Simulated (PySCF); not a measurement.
# One shape, several levels: quartet SiH3S

Wanted: a comparison of 6 runs (UHF/3-21G, UB3LYP/6-31G*, U-r2SCAN/def2-TZVP, UM06-2X/def2-TZVP, USVWN5/def2-TZVP, UCCSD(T)/def2-TZVP) of quartet SiH3S. Input form: a Python script.

The calculation is run with PySCF 2.14.0.

### 1 The structure to begin with

SiH3S: 5 atoms, total charge 0, spin state quartet. SMILES of the parent species: `[SiH2]S`. Geometry: relaxed at PBE0-D4/def2-TZVP. This is one conformer, not always the lowest. That shape belongs to the parent species and isn't relaxed for this state.

Bond lengths: Si1–S2 2.132 Å, Si1–H3 1.492 Å, Si1–H4 1.488 Å, S2–H5 1.344 Å. Angles: Si1–S2–H5 94.7°, S2–Si1–H3 111.4°, S2–Si1–H4 105.0°, H3–Si1–H4 110.5°.

### 2 A single-point energy at UHF/3-21G (run 1)

Input file run.py:

```python
from pyscf import gto

system = gto.M(
    atom='''
Si    -0.096300    -0.694000    -0.309300
S      0.273100     1.406000    -0.294500
H     -0.094500    -1.256800     1.073000
H     -1.440300    -0.843200    -0.929900
H      1.407800     1.314300     0.419300
''',
    spin=3,
    max_memory=1860,
    basis='3-21g',
    verbose=4,
)

mf = system.UHF()
mf.conv_tol = 1e-10
mf.kernel()
if not mf.converged:
    mf = mf.newton().run(mf.mo_coeff, mf.mo_occ)

energy = mf.e_tot
print('E = %.10f Eh' % energy)
```

Started as:

```bash
$ OMP_NUM_THREADS=1 python run.py
```

The log of the run:

```text
PySCF version 2.14.0

[... 40 lines left out ...]
WARN: HOMO 0.0927634948763498 >= LUMO -0.334551324936829
[... 78 lines left out ...]
converged SCF energy = -684.444930014084  <S^2> = 3.7666948  2S+1 = 4.0083387
E = -684.4449300141 Eh
```

It took 2.2 s on 1 thread of Intel Xeon Platinum 8259CL at 2.50GHz (Skylake/Cascade Lake), shared host; peak memory 0.12 GiB.

### 3 The energy at UB3LYP/6-31G(d) (spherical functions) (run 2)

Input file calc.py:

```python
from pyscf import gto, dft

mol = gto.M(
    atom='''
Si    -0.096300    -0.694000    -0.309300
S      0.273100     1.406000    -0.294500
H     -0.094500    -1.256800     1.073000
H     -1.440300    -0.843200    -0.929900
H      1.407800     1.314300     0.419300
''',
    spin=3,
    max_memory=1860,
    charge=0,
    basis='6-31g*',
    verbose=3,
)

calc0 = dft.UKS(mol, xc='b3lyp')
calc0.grids.level = 5
calc0.conv_tol = 1e-10
calc0.kernel()
if not calc0.converged:
    calc0 = calc0.newton().run(calc0.mo_coeff, calc0.mo_occ)

e_final = calc0.e_tot
print('E(%s) = %.9f' % ('B3LYP', e_final))
```

Started as:

```bash
$ OMP_NUM_THREADS=1 python calc.py
```

The log of the run:

```text
WARN: HOMO -0.0206234977611572 >= LUMO -0.311317401371125

WARN: HOMO -0.0760070532496147 >= LUMO -0.281400401885868

WARN: HOMO -0.0665530204009399 >= LUMO -0.25188832626257

WARN: HOMO -0.0667056879841148 >= LUMO -0.248946099699512

WARN: HOMO -0.070686051200255 >= LUMO -0.246573153343012

WARN: HOMO -0.0703942030093354 >= LUMO -0.244136599220109

WARN: HOMO -0.0703196743781394 >= LUMO -0.242226550632471

WARN: HOMO -0.069723551369528 >= LUMO -0.240251550162444

WARN: HOMO -0.0696207433149358 >= LUMO -0.239741136701669

WARN: HOMO -0.0694763252376516 >= LUMO -0.23965201366162

WARN: HOMO -0.0694842741483523 >= LUMO -0.239587138466919

WARN: HOMO -0.069478356258214 >= LUMO -0.239572114989548

WARN: HOMO -0.0694783688014526 >= LUMO -0.239567393483682

WARN: HOMO -0.0694778997321943 >= LUMO -0.239567715139608

WARN: HOMO -0.0694779360367042 >= LUMO -0.239568676104445

WARN: HOMO -0.0694779404650254 >= LUMO -0.239568718178316

WARN: HOMO -0.0694778549962345 >= LUMO -0.239568698975078

converged SCF energy = -689.224863564543  <S^2> = 3.7541077  2S+1 = 4.0020533
E(B3LYP) = -689.224863565
```

It took 25 s on 1 thread of Intel Xeon Platinum 8259CL at 2.50GHz (Skylake/Cascade Lake), shared host; peak memory 0.27 GiB.

Runs 3 to 5 aren't shown in full; the table further down has their settings and results.

### 4 The energy at UCCSD(T)/def2-TZVP (run 6)

Input file run.py:

```python
from pyscf import gto, scf, cc

mol = gto.Mole()
mol.atom = '''
Si    -0.181981    -1.311470    -0.584492
S      0.516084     2.656955    -0.556524
H     -0.178579    -2.375008     2.027676
H     -2.721773    -1.593417    -1.757256
H      2.660356     2.483667     0.792362
'''
mol.spin = 3
mol.max_memory = 1860
mol.basis = 'def2-tzvp'
mol.verbose = 4
mol.unit = 'bohr'
mol.build()

myscf = scf.UHF(mol)
myscf.conv_tol = 1e-10
myscf.kernel()
if not myscf.converged:
    myscf = myscf.newton().run(myscf.mo_coeff, myscf.mo_occ)

mycc = cc.CCSD(myscf, frozen=10)
mycc.kernel()
e_t = mycc.ccsd_t()
energy = mycc.e_tot + e_t
print(f'total energy: {energy:.8f} hartree')
```

Started as:

```bash
$ OMP_NUM_THREADS=1 python run.py
```

The log of the run:

```text
PySCF version 2.14.0

[... 40 lines left out ...]
WARN: HOMO 0.0711644136316694 >= LUMO -0.333289776350927
[... 5 lines left out ...]
WARN: HOMO -0.1461550777931 >= LUMO -0.14739457054544
[... 102 lines left out ...]
converged SCF energy = -688.013444315884  <S^2> = 3.7737889  2S+1 = 4.0118768
[... 12 lines left out ...]
Init t2, MP2 energy = -0.247577139915805
[... 31 lines left out ...]
UCCSD converged
[... 2 lines left out ...]
total energy: -688.31709013 hartree
```

It took 95 s on 1 thread of Intel Xeon Platinum 8259CL at 2.50GHz (Skylake/Cascade Lake), shared host; peak memory 2.1 GiB.

### 5 Overview of the runs

| run | level | integration grid | frozen core orbitals | energy (Eh) | dipole moment (D) of the reference | HOMO energy (eV) | ⟨S²⟩ | wall time |
| --- | --- | --- | --- | --- | --- | --- | --- | --- |
| 1 | UHF/3-21G | – | – | -684.444930 | 4.00 | -3.84 | 3.767 | 2.2 s |
| 2 | UB3LYP/6-31G* (spherical functions) | 5 | – | -689.224864 | 1.37 | -1.89 | 3.754 | 25 s |
| 3 | U-r2SCAN/def2-TZVP | 5 | – | -689.211966 | 1.10 | -1.68 | 3.761 | 63 s |
| 4 | UM06-2X/def2-TZVP | 5 | – | -689.209490 | 1.43 | -2.95 | 3.756 | 3 min |
| 5 | USVWN5/def2-TZVP | 5 | – | -686.710135 | 0.63 | -1.82 | 3.752 | 18 s |
| 6 | UCCSD(T)/def2-TZVP | – | 10 | -688.317090 | 1.89 | -4.24 | 3.774 | 95 s |

### 6 What came out

| quantity | value |
| --- | --- |
| run 6: total energy | -688.31709 Eh |
| run 6: dipole moment (Hartree–Fock density) | 1.89 D |
| run 6: HOMO energy (Hartree–Fock orbitals) (highest over α and β) | -4.24 eV |
| run 6: LUMO energy (Hartree–Fock orbitals) (lowest over α and β) | -1.23 eV |
| run 6: correlation energy (10 core orbitals frozen) | -303.6 mEh |
| run 6: (T) correction | -11.56 mEh |
| run 6: ⟨S²⟩ of the reference determinant | 3.774 |
| run 6: T1 diagnostic | 0.030 |

**Reading.** Among the runs that give it from their own density at one geometry, the dipole moment runs from 0.63 D (USVWN5/def2-TZVP) to 4.00 D (UHF/3-21G). The two ends differ in method and basis. A spread this wide suggests that the runs stand on different electronic states. Totals of different functionals can't be ranked against each other. All runs together took 6.4 min, the longest 3 min.
